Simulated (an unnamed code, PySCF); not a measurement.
Species: C3H3O2, charge 0, multiplicity 2. It need not be the lowest isomer of its formula. 
Structure (B3LYP-D3(BJ)/def2-TZVP (unnamed code) minimum search):
```
C
O 1 1.2501
C 1 1.3938 2 116.50
O 3 1.1553 2 145.87 1 -180.00
C 1 1.5052 2 125.20 3 180.00
H 5 1.0913 1 112.24 2 180.00
H 5 1.0915 6 108.99 1 -121.08
H 5 1.0915 6 108.99 7 -117.84
```
Charge 0, spin multiplicity 2.


Property: enthalpy of formation at 298 K (from the atomisation energy, B3LYP-D3(BJ)/def2-TZVP harmonic zero-point and thermal terms from PySCF, and the atoms' enthalpies of formation in the G2/97 table; no spin-orbit terms, and no core term in the frozen-core levels), in kJ/mol. Valence correlation only, unless marked. Open shells are spin-unrestricted. No spin-orbit coupling. No relativistic terms. The coupled-cluster limit lacks core correlation, which all-electron functionals hold. CBS(X,Y): correlation extrapolated as X^-3; Hartree-Fock from the larger set. [CCSD(T)-MP2]/basis is that difference in the basis named.

```csv
level,program,enthalpy of formation at 298 K (kJ/mol)
HF/cc-pVTZ,unnamed code,1000.7
HF-D4/def2-TZVPD,PySCF + dftd4,952.2
```

**Question.** Predict the RI-MP2/CBS(cc-pVTZ,cc-pVQZ)+[CCSD(T)-MP2]/cc-pVTZ result (unnamed code).

**Answer.** -102.5 kJ/mol
